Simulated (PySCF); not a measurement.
# QCISD(T)/STO-3G run of [AlH4]− (SMILES [H][Al-]([H])([H])[H])

What is the energy change on altering one bond length of [AlH4]− at QCISD(T)/STO-3G? 

The results are computed with PySCF 2.14.0.

12 further runs of the same task are left out: 1 that didn't finish, 11 set aside as unsound or not needed.

## Step 1: The system as given

[AlH4]−: 5 atoms, total charge -1, spin state singlet. As SMILES, `[H][Al-]([H])([H])[H]`. The shape comes from GFN2-xTB, which is rough for such elements, and wasn't checked as a minimum.

Bond lengths: Al1–H2 1.627 Å, Al1–H3 1.628 Å, Al1–H4 1.628 Å, Al1–H5 1.628 Å. Angles: H2–Al1–H3 109.3°, H2–Al1–H4 109.4°, H2–Al1–H5 109.6°, H3–Al1–H4 109.3°, H3–Al1–H5 109.5°, H4–Al1–H5 109.6°.

## Step 2: The energy at QCISD(T)/STO-3G

input.py reads:

```python
from pyscf import gto, scf, cc

mol = gto.M(
    atom=[
    ('Al', (-0.001450, -0.001080, -0.000010)),
    ('H', (0.012860, -0.019320, 1.627070)),
    ('H', (1.530040, 0.013000, -0.552880)),
    ('H', (-0.773910, 1.334120, -0.520140)),
    ('H', (-0.767540, -1.326720, -0.554050)),
],
    verbose=3,
    max_memory=1860,
    charge=-1,
    basis='sto-3g',
)

myscf = scf.RHF(mol)
myscf.conv_tol = 1e-10
myscf.kernel()
if not myscf.converged:
    myscf = myscf.newton().run(myscf.mo_coeff, myscf.mo_occ)

mycc = cc.QCISD(myscf, frozen=5)
mycc.kernel()
e_t = mycc.qcisd_t()
e_final = mycc.e_tot + e_t
print(f'total energy: {e_final:.8f} hartree')
```

Run with:

```bash
OMP_NUM_THREADS=1 python input.py
```

The program printed:

```text
converged SCF energy = -241.147083913202
E(QCISD) = -241.2070444721135  E_corr = -0.05996055891166725
QCISD(T) correction = -0.000262462263841001
total energy: -241.20730693 hartree
```

It took 0.54 s on 1 thread of Arm Neoverse V2, shared host; peak memory 0.1 GiB.

## Step 3: The distorted shape

calc.py reads:

```python
from pyscf import gto, scf, cc

system = gto.Mole()
system.atom = [
    ('Al', (-1.226623, -0.012344, 0.442279)),
    ('H', (-1.212313, -0.030584, 2.069359)),
    ('H', (1.530040, 0.013000, -0.552880)),
    ('H', (-1.999083, 1.322856, -0.077851)),
    ('H', (-1.992713, -1.337984, -0.111761)),
]
system.basis = 'sto-3g'
system.verbose = 3
system.charge = -1
system.spin = 0
system.max_memory = 1860
system.build()

myscf = scf.RHF(system)
myscf.conv_tol = 1e-10
myscf.kernel()
if not myscf.converged:
    myscf = myscf.newton().run(myscf.mo_coeff, myscf.mo_occ)

mycc = cc.QCISD(myscf, frozen=5)
mycc.kernel()
e_t = mycc.qcisd_t()
energy = mycc.e_tot + e_t
print(f'total energy: {energy:.8f} hartree')
```

Run with:

```bash
OMP_NUM_THREADS=1 python calc.py
```

The program printed:

```text
converged SCF energy = -240.937238482987
E(QCISD) = -241.0238666327925  E_corr = -0.0866281498052367
QCISD(T) correction = -0.000803819446997195
total energy: -241.02467045 hartree
```

Wall time 0.58 s (1 thread of Arm Neoverse V2, shared host); peak memory 0.1 GiB.

## Step 4: Outcome

At QCISD(T)/STO-3G, 5 core orbitals frozen:

| quantity | value |
| --- | --- |
| first shape: total energy | -241.20731 Eh |
| first shape: HOMO energy (Hartree–Fock orbitals) | -1.38 eV |
| first shape: LUMO energy (Hartree–Fock orbitals) | 22.03 eV |
| first shape: HOMO–LUMO gap (to an unbound level, set by the basis) | 23.41 eV |
| first shape: correlation energy (5 core orbitals frozen) | -60.2 mEh |
| first shape: (T) correction | -0.26 mEh |
| first shape: T1 diagnostic | 0.009 |
| distorted shape: total energy | -241.02467 Eh |
| distorted shape: HOMO energy (Hartree–Fock orbitals) | 3.55 eV |
| distorted shape: LUMO energy (Hartree–Fock orbitals) | 13.00 eV |
| distorted shape: HOMO–LUMO gap (to an unbound level, set by the basis) | 9.45 eV |
| distorted shape: correlation energy (5 core orbitals frozen) | -87.4 mEh |
| distorted shape: (T) correction | -0.80 mEh |
| distorted shape: T1 diagnostic | 0.074 |
| energy change with the Al1–H3 bond stretched from 1.628 to 2.931 Å | 4.970 eV |

In words: With the Al1–H3 bond stretched from 1.628 to 2.931 Å the energy rises by 4.97 eV (115 kcal/mol). The first shape isn't relaxed at this level, so the change isn't measured from a minimum. The minimal basis adds a large error of its own. Mulliken charges (first shape) of the mean-field density run from -0.42 on H3 to +0.68 on Al1. The triples (first shape) make up 0.4 % of the correlation energy. The T1 diagnostic (distorted shape) of 0.074 is above the customary mark for such species, so a single reference may not serve. Mulliken charges (distorted shape) of the mean-field density run from -0.68 on H3 to +0.76 on Al1. The triples (distorted shape) make up 0.9 % of the correlation energy.
